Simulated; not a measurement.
# CH8OSi: reaction (ligand exchange)

Aim: the minimum-energy path and barrier of the reaction (ligand exchange). The ends are relaxed first, then joined by a nudged elastic band. Meant to form: Si1–H10, H11–O2; to break: Si1–O2, H11–H10. The start is a guess near the saddle point, from which both ends are pulled out.

Program: an electronic-structure code. Level of theory: RHF/def2-SVP. These are calculated values, not measurements.

## 1. The starting structure

Bond lengths: Si1–O2 2.030 Å, O2–H3 1.010 Å, Si1–H4 1.460 Å, Si1–C5 1.869 Å, C5–H6 1.110 Å, C5–H7 1.110 Å, C5–H8 1.110 Å, Si1–H9 1.459 Å. Angles: Si1–O2–H3 109.5°, O2–Si1–H4 109.5°, O2–Si1–C5 109.5°, O2–Si1–H9 109.5°, H4–Si1–C5 109.5°, H4–Si1–H9 109.5°, C5–Si1–H9 109.5°, Si1–C5–H6 109.5°, Si1–C5–H7 109.5°, Si1–C5–H8 109.5°, H6–C5–H7 109.4°, H6–C5–H8 109.4°, H7–C5–H8 109.4°.

Coordinates:

```xyz
11

Si    0.0000    0.0000    0.0000
O     0.0000    0.0000    2.0300
H    -0.9095   -0.2814    2.3671
H     1.3768    0.0000   -0.4862
C    -0.8808    1.5259   -0.6227
H    -1.9334    1.2723   -0.8671
H    -0.8624    2.3106    0.1622
H    -0.3704    1.9025   -1.5336
H    -0.6877   -1.1914   -0.4862
H     0.9186   -1.3949    0.5550
H     0.7199   -1.0931    1.4744
```

## 2. A restrained relaxation towards end A

Springs on the bonds that form and break draw the guess towards this end; the thresholds are loose.

File input.yaml:

```yaml
crystal:
  periodic: [false, false, false]
  atoms:
    - { symbol: Si, position_ang: [0.0, 0.0, 0.0] }
    - { symbol: O, position_ang: [0.0, 0.0, 2.03] }
    - { symbol: H, position_ang: [-0.9095, -0.2814, 2.3671] }
    - { symbol: H, position_ang: [1.3768, 0.0, -0.4862] }
    - { symbol: C, position_ang: [-0.8808, 1.5259, -0.6227] }
    - { symbol: H, position_ang: [-1.9334, 1.2723, -0.8671] }
    - { symbol: H, position_ang: [-0.8624, 2.3106, 0.1622] }
    - { symbol: H, position_ang: [-0.3704, 1.9025, -1.5336] }
    - { symbol: H, position_ang: [-0.6877, -1.1914, -0.4862] }
    - { symbol: H, position_ang: [0.9186, -1.3949, 0.555] }
    - { symbol: H, position_ang: [0.7199, -1.0931, 1.4744] }
basis:
  gaussian: { orbitals: def2-SVP }
hamiltonian:
  xc: hf
relax:
  f_tol: 0.15
  max_steps: 25
  restrain:
    - { distance: [0, 9], at: 2.66, k: 30.0 }
    - { distance: [10, 1], at: 2.21, k: 30.0 }
    - { distance: [0, 1], at: 1.68, k: 30.0 }
    - { distance: [10, 9], at: 0.66, k: 30.0 }
```

The run is started by

```
dft run input.yaml --threads 1 --pin off --max-ram 2048MiB --backend cpu --events-out ev --progress --plain --runs-dir out
```

The program printed:

```text
Warning: RAYON_NUM_THREADS=1 ignored (pool sized by the plan → 1); use --threads N
The last accepted step is kept in <dir> (removed where the run ends without a failure and the disk answers)
Engine: dft, x86_64-unknown-linux-gnu
Functional definition: HF
  exchange = exact_x
  correlation = 0
918 factors; integrals over basis functions are off by at most 3.6e-4 eV
mean field evaluation 1: about -11045.2429 eV, gradient 3.6e1 eV
mean field evaluation 2: about -11045.2734 eV, gradient 3.6e1 eV
mean field evaluation 4: about -11048.2016 eV, gradient 3.8e0 eV
mean field evaluation 8: about -11048.2528 eV, gradient 2.8e-4 eV
mean field -11048.25281537 eV, -406.0158021902 hartree, gradient 2.4e-5 eV, S^2 0.000000; 0 other end points of the search recorded, 0 dependent functions left out
the calculation of the forces begins
reference -11048.25281537 eV, -406.0158021902 hartree; 18, 18 occupied and 68, 68 virtual orbitals, 918 factors
relax step   1: F+E_penalty+E_count = -11048.25281537 eV  Δ(F+E_penalty+E_count) = +0.000e0 eV  max|allowed force component| = 3.668e0 eV/Å  E_restraint = 24.91627199 eV  max|allowed force component, restraints' pulls added| = 2.253e1 eV/Å  Δτ_max = 0.0000 Å  (32 SCF iters, accepted)
  distance Si 0 - H 9 = 1.7600 Å
  distance H 10 - O 1 = 1.4219 Å
  distance Si 0 - O 1 = 2.0300 Å
  distance H 10 - H 9 = 0.9879 Å
these checks for a lower state are left out or cut short: starts, cluster_reference, orbital_swaps, neighbouring_geometries, increment
918 factors; integrals over basis functions are off by at most 4.5e-4 eV
mean field evaluation 16: about -11049.6376 eV, gradient 1.3e-4 eV
mean field -11049.63763731 eV, -406.0666934579 hartree, gradient 1.8e-5 eV, S^2 0.000000; 0 other end points of the search recorded, 0 dependent functions left out
the calculation of the forces begins
reference -11049.63763731 eV, -406.0666934579 hartree; 18, 18 occupied and 68, 68 virtual orbitals, 918 factors
relax step   2: F+E_penalty+E_count = -11049.63763731 eV  Δ(F+E_penalty+E_count) = -1.385e0 eV  max|allowed force component| = 2.898e0 eV/Å  E_restraint = 11.30806133 eV  max|allowed force component, restraints' pulls added| = 1.576e1 eV/Å  Δτ_max = 0.1948 Å  (38 SCF iters, accepted)
  distance Si 0 - H 9 = 2.0420 Å
  distance H 10 - O 1 = 1.6831 Å
  distance Si 0 - O 1 = 1.9519 Å
  distance H 10 - H 9 = 0.8029 Å
these checks for a lower state are left out or cut short: starts, cluster_reference, orbital_swaps, neighbouring_geometries, increment
918 factors; integrals over basis functions are off by at most 5.0e-4 eV
mean field -11050.31245088 eV, -406.0914923992 hartree, gradient 2.1e-5 eV, S^2 0.000000; 0 other end points of the search recorded, 0 dependent functions left out
the calculation of the forces begins
reference -11050.31245088 eV, -406.0914923992 hartree; 18, 18 occupied and 68, 68 virtual orbitals, 918 factors
relax step   3: F+E_penalty+E_count = -11050.31245088 eV  Δ(F+E_penalty+E_count) = -6.748e-1 eV  max|allowed force component| = 4.352e0 eV/Å  E_restraint = 2.90065376 eV  max|allowed force component, restraints' pulls added| = 9.752e0 eV/Å  Δτ_max = 0.1946 Å  (30 SCF iters, accepted)
  distance Si 0 - H 9 = 2.3102 Å
  distance H 10 - O 1 = 1.9877 Å
  distance Si 0 - O 1 = 1.8244 Å
  distance H 10 - H 9 = 0.6883 Å
these checks for a lower state are left out or cut short: starts, cluster_reference, orbital_swaps, neighbouring_geometries, increment
918 factors; integrals over basis functions are off by at most 4.9e-4 eV
mean field evaluation 32: about -11051.0385 eV, gradient 2.7e-5 eV
mean field -11051.03845674 eV, -406.1181726221 hartree, gradient 2.5e-5 eV, S^2 0.000000; 0 other end points of the search recorded, 0 dependent functions left out
the calculation of the forces begins
reference -11051.03845674 eV, -406.1181726221 hartree; 18, 18 occupied and 68, 68 virtual orbitals, 918 factors
relax step   4: F+E_penalty+E_count = -11051.03845674 eV  Δ(F+E_penalty+E_count) = -7.260e-1 eV  max|allowed force component| = 3.150e0 eV/Å  E_restraint = 0.36610799 eV  max|allowed force component, restraints' pulls added| = 4.255e0 eV/Å  Δτ_max = 0.1949 Å  (30 SCF iters, accepted)
  distance Si 0 - H 9 = 2.5204 Å
  distance H 10 - O 1 = 2.1594 Å
  distance Si 0 - O 1 = 1.7129 Å
  distance H 10 - H 9 = 0.6957 Å
these checks for a lower state are left out or cut short: starts, cluster_reference, orbital_swaps, neighbouring_geometries, increment
918 factors; integrals over basis functions are off by at most 4.6e-4 eV
mean field -11051.44783360 eV, -406.1332169443 hartree, gradient 1.9e-5 eV, S^2 0.000000; 0 other end points of the search recorded, 0 dependent functions left out
the calculation of the forces begins
reference -11051.44783360 eV, -406.1332169443 hartree; 18, 18 occupied and 68, 68 virtual orbitals, 918 factors
relax step   5: F+E_penalty+E_count = -11051.44783360 eV  Δ(F+E_penalty+E_count) = -4.094e-1 eV  max|allowed force component| = 2.610e0 eV/Å  E_restraint = 0.03538392 eV  max|allowed force component, restraints' pulls added| = 2.610e0 eV/Å  Δτ_max = 0.1915 Å  (29 SCF iters, accepted)
  distance Si 0 - H 9 = 2.6545 Å
  distance H 10 - O 1 = 2.2280 Å
  distance Si 0 - O 1 = 1.6727 Å
  distance H 10 - H 9 = 0.7041 Å
these checks for a lower state are left out or cut short: starts, cluster_reference, orbital_swaps, neighbouring_geometries, increment
918 factors; integrals over basis functions are off by at most 6.0e-4 eV
mean field -11051.61549331 eV, -406.1393783251 hartree, gradient 1.9e-5 eV, S^2 0.000000; 0 other end points of the search recorded, 0 dependent functions left out
the calculation of the forces begins
reference -11051.61549331 eV, -406.1393783251 hartree; 18, 18 occupied and 68, 68 virtual orbitals, 918 factors
relax step   6: F+E_penalty+E_count = -11051.61549331 eV  Δ(F+E_penalty+E_count) = -1.677e-1 eV  max|allowed force component| = 1.243e0 eV/Å  E_restraint = 0.05090871 eV  max|allowed force component, restraints' pulls added| = 1.319e0 eV/Å  Δτ_max = 0.1999 Å  (28 SCF iters, accepted)
  distance Si 0 - H 9 = 2.6744 Å
  distance H 10 - O 1 = 2.2283 Å
  distance Si 0 - O 1 = 1.6699 Å
  distance H 10 - H 9 = 0.7125 Å
these checks for a lower state are left out or cut short: starts, cluster_reference, orbital_swaps, neighbouring_geometries, increment
918 factors; integrals over basis functions are off by at most 5.0e-4 eV
mean field -11051.70700926 eV, -406.1427414744 hartree, gradient 1.8e-5 eV, S^2 0.000000; 0 other end points of the search recorded, 0 dependent functions left out
the calculation of the forces begins
reference -11051.70700926 eV, -406.1427414744 hartree; 18, 18 occupied and 68, 68 virtual orbitals, 918 factors
relax step   7: F+E_penalty+E_count = -11051.70700926 eV  Δ(F+E_penalty+E_count) = -9.152e-2 eV  max|allowed force component| = 1.067e0 eV/Å  E_restraint = 0.05050637 eV  max|allowed force component, restraints' pulls added| = 5.831e-1 eV/Å  Δτ_max = 0.1998 Å  (29 SCF iters, accepted)
  distance Si 0 - H 9 = 2.6742 Å
  distance H 10 - O 1 = 2.2234 Å
  distance Si 0 - O 1 = 1.6745 Å
  distance H 10 - H 9 = 0.7144 Å
these checks for a lower state are left out or cut short: starts, cluster_reference, orbital_swaps, neighbouring_geometries, increment
918 factors; integrals over basis functions are off by at most 5.3e-4 eV
mean field -11051.74808299 eV, -406.1442509061 hartree, gradient 1.4e-5 eV, S^2 0.000000; 0 other end points of the search recorded, 0 dependent functions left out
the calculation of the forces begins
reference -11051.74808299 eV, -406.1442509061 hartree; 18, 18 occupied and 68, 68 virtual orbitals, 918 factors
relax step   8: F+E_penalty+E_count = -11051.74808299 eV  Δ(F+E_penalty+E_count) = -4.107e-2 eV  max|allowed force component| = 1.283e0 eV/Å  E_restraint = 0.04310770 eV  max|allowed force component, restraints' pulls added| = 1.467e-1 eV/Å  Δτ_max = 0.1969 Å  (28 SCF iters, accepted)
  distance Si 0 - H 9 = 2.6746 Å
  distance H 10 - O 1 = 2.2202 Å
  distance Si 0 - O 1 = 1.6706 Å
  distance H 10 - H 9 = 0.7097 Å
these checks for a lower state are left out or cut short: starts, cluster_reference, orbital_swaps, neighbouring_geometries, increment
918 factors; integrals over basis functions are off by at most 5.6e-4 eV
mean field evaluation 64: about -11051.7051 eV, gradient 3.5e-1 eV
mean field -11051.70572352 eV, -406.1426942241 hartree, gradient 1.5e-5 eV, S^2 0.000000; 0 other end points of the search recorded, 0 dependent functions left out
the calculation of the forces begins
reference -11051.70572352 eV, -406.1426942241 hartree; 18, 18 occupied and 68, 68 virtual orbitals, 918 factors
relax step   9: F+E_penalty+E_count = -11051.70572352 eV  Δ(F+E_penalty+E_count) = +4.236e-2 eV  max|allowed force component| = 2.297e0 eV/Å  E_restraint = 0.06728391 eV  max|allowed force component, restraints' pulls added| = 2.097e0 eV/Å  Δτ_max = 0.1919 Å  (29 SCF iters, rejected (line search))
  distance Si 0 - H 9 = 2.6774 Å
  distance H 10 - O 1 = 2.2258 Å
  distance Si 0 - O 1 = 1.6704 Å
  distance H 10 - H 9 = 0.7220 Å
these checks for a lower state are left out or cut short: starts, cluster_reference, orbital_swaps, neighbouring_geometries, increment
918 factors; integrals over basis functions are off by at most 5.4e-4 eV
mean field -11051.76153136 eV, -406.1447451245 hartree, gradient 1.6e-5 eV, S^2 0.000000; 0 other end points of the search recorded, 0 dependent functions left out
the calculation of the forces begins
reference -11051.76153136 eV, -406.1447451245 hartree; 18, 18 occupied and 68, 68 virtual orbitals, 918 factors
relax step  10: F+E_penalty+E_count = -11051.76153136 eV  Δ(F+E_penalty+E_count) = -1.345e-2 eV  max|allowed force component| = 1.084e0 eV/Å  E_restraint = 0.05043998 eV  max|allowed force component, restraints' pulls added| = 2.934e-1 eV/Å  Δτ_max = 0.0731 Å  (29 SCF iters, accepted)
  distance Si 0 - H 9 = 2.6736 Å
  distance H 10 - O 1 = 2.2218 Å
  distance Si 0 - O 1 = 1.6705 Å
  distance H 10 - H 9 = 0.7143 Å
these checks for a lower state are left out or cut short: starts, cluster_reference, orbital_swaps, neighbouring_geometries, increment
918 factors; integrals over basis functions are off by at most 5.4e-4 eV
mean field -11051.76580194 eV, -406.1449020654 hartree, gradient 1.7e-5 eV, S^2 0.000000; 0 other end points of the search recorded, 0 dependent functions left out
the calculation of the forces begins
reference -11051.76580194 eV, -406.1449020654 hartree; 18, 18 occupied and 68, 68 virtual orbitals, 918 factors
relax step  11: F+E_penalty+E_count = -11051.76580194 eV  Δ(F+E_penalty+E_count) = -4.271e-3 eV  max|allowed force component| = 1.281e0 eV/Å  E_restraint = 0.04329656 eV  max|allowed force component, restraints' pulls added| = 7.863e-2 eV/Å  Δτ_max = 0.1000 Å  (29 SCF iters, accepted)
  distance Si 0 - H 9 = 2.6738 Å
  distance H 10 - O 1 = 2.2195 Å
  distance Si 0 - O 1 = 1.6707 Å
  distance H 10 - H 9 = 0.7102 Å
918 factors; integrals over basis functions are off by at most 5.4e-4 eV
mean field -11051.76580194 eV, -406.1449020654 hartree, gradient 1.7e-5 eV, S^2 0.000000; 1 other end points of the search recorded, 0 dependent functions left out
the calculation of the forces begins
reference -11051.76580194 eV, -406.1449020654 hartree; 18, 18 occupied and 68, 68 virtual orbitals, 918 factors
Total energy: -11051.76580194 eV, -406.1449020654 hartree
Atom 0 at    -0.052610     0.147348     0.066185 Å, force    -0.176038     0.266622     0.193749 eV/Å
Atom 1 at    -0.231255     0.035336     1.723520 Å, force    -0.120647     0.323508    -0.307783 eV/Å
Atom 2 at    -1.092644    -0.092516     2.086285 Å, force    -0.034672     0.011839     0.018685 eV/Å
Atom 3 at     1.387783     0.305625    -0.204531 Å, force    -0.005446    -0.023133     0.019305 eV/Å
Atom 4 at    -0.975778     1.634262    -0.619473 Å, force    -0.056925    -0.016934     0.022784 eV/Å
Atom 5 at    -2.056294     1.534346    -0.488879 Å, force    -0.015193     0.014277     0.022566 eV/Å
Atom 6 at    -0.657105     2.552550    -0.120396 Å, force    -0.001904     0.002255    -0.019578 eV/Å
Atom 7 at    -0.786081     1.744648    -1.690948 Å, force     0.025869    -0.006643     0.019327 eV/Å
Atom 8 at    -0.567678    -1.080827    -0.582009 Å, force     0.001602    -0.003660    -0.060141 eV/Å
Atom 9 at     1.298127    -2.004478     0.899624 Å, force     0.626104    -0.899590    -1.190206 eV/Å
Atom 10 at     1.104636    -1.725794     1.523522 Å, force    -0.242749     0.331458     1.281294 eV/Å
Dipole moment:    -0.346766     0.065456    -0.075986 e Å
```

Wall time 11 s (1 thread of Intel Xeon 6975P-C (Granite Rapids), shared host); peak memory 0.16 GiB.

The steps of the relaxation:

```
step  energy from step 1 (eV)  largest force component (eV/Å)
   1                   0.0000                          3.6677
   2                  -1.3848                          2.8982
   3                  -2.0596                          4.3520
   4                  -2.7856                          3.1500
   5                  -3.1950                          2.6101
   6                  -3.3627                          1.2428
   7                  -3.4542                          1.0671
   8                  -3.4953                          1.2834
  9x                  -3.4529                          2.2968
  10                  -3.5087                          1.0836
  11                  -3.5130                          1.2813
```

Step 1 is the start. 1 step was tried and not accepted (9; marked x where the table lists them). Energies and forces in the table leave out the springs, which the log lists apart; the run stops on the force with the springs' pull added.

After: Bond lengths: Si1–O2 1.671 Å, O2–H3 0.943 Å, Si1–H4 1.474 Å, Si1–C5 1.880 Å, C5–H6 1.093 Å, C5–H7 1.093 Å, C5–H8 1.094 Å, Si1–H9 1.481 Å, H10–H11 0.710 Å. Angles: Si1–O2–H3 119.2°, O2–Si1–H4 107.1°, O2–Si1–C5 111.2°, O2–Si1–H9 110.0°, H4–Si1–C5 109.1°, H4–Si1–H9 110.4°, C5–Si1–H9 109.0°, Si1–C5–H6 111.7°, Si1–C5–H7 110.8°, Si1–C5–H8 110.6°, H6–C5–H7 108.1°, H6–C5–H8 107.3°, H7–C5–H8 108.2°.

Pairs that crossed the distance rule for bonds on the way: came closer H10–H11.

## 3. Relaxing end A

It starts where the restrained run ended.

File input.yaml:

```yaml
crystal:
  periodic: [false, false, false]
  atoms:
    - { symbol: Si, position_ang: [-0.05261, 0.147348, 0.066185] }
    - { symbol: O, position_ang: [-0.231255, 0.035336, 1.72352] }
    - { symbol: H, position_ang: [-1.092644, -0.092516, 2.086285] }
    - { symbol: H, position_ang: [1.387783, 0.305625, -0.204531] }
    - { symbol: C, position_ang: [-0.975778, 1.634262, -0.619473] }
    - { symbol: H, position_ang: [-2.056294, 1.534346, -0.488879] }
    - { symbol: H, position_ang: [-0.657105, 2.55255, -0.120396] }
    - { symbol: H, position_ang: [-0.786081, 1.744648, -1.690948] }
    - { symbol: H, position_ang: [-0.567678, -1.080827, -0.582009] }
    - { symbol: H, position_ang: [1.298127, -2.004478, 0.899624] }
    - { symbol: H, position_ang: [1.104636, -1.725794, 1.523522] }
basis:
  gaussian: { orbitals: def2-SVP }
hamiltonian:
  xc: hf
relax:
  f_tol: 0.03
  max_steps: 50
```

The run is started by

```
dft run input.yaml --threads 1 --pin off --max-ram 2048MiB --backend cpu --events-out ev --progress --plain --runs-dir out
```

The program printed, cut to the lines that bear on the results:

```text
Warning: RAYON_NUM_THREADS=1 ignored (pool sized by the plan → 1); use --threads N
[...]
[... 1 set-up line as earlier in the session ...]
[...]
908 factors; integrals over basis functions are off by at most 4.9e-4 eV
[...]
mean field -11051.76580254 eV, -406.1449020873 hartree, gradient 1.4e-5 eV, S^2 0.000000; 0 other end points of the search recorded, 0 dependent functions left out
[...]
reference -11051.76580254 eV, -406.1449020873 hartree; 18, 18 occupied and 68, 68 virtual orbitals, 908 factors
[...]
relax step  12: F+E_penalty+E_count = -11052.02040217 eV  Δ(F+E_penalty+E_count) = -2.789e-4 eV  max|allowed force component| = 2.719e-1 eV/Å  Δτ_max = 0.0975 Å  (30 SCF iters, accepted)
[...]
908 factors; integrals over basis functions are off by at most 5.1e-4 eV
mean field -11052.02298765 eV, -406.1543534658 hartree, gradient 1.6e-5 eV, S^2 0.000000; 0 other end points of the search recorded, 0 dependent functions left out
[...]
reference -11052.02298765 eV, -406.1543534658 hartree; 18, 18 occupied and 68, 68 virtual orbitals, 908 factors
```

(Continued in part 2 of 4.)
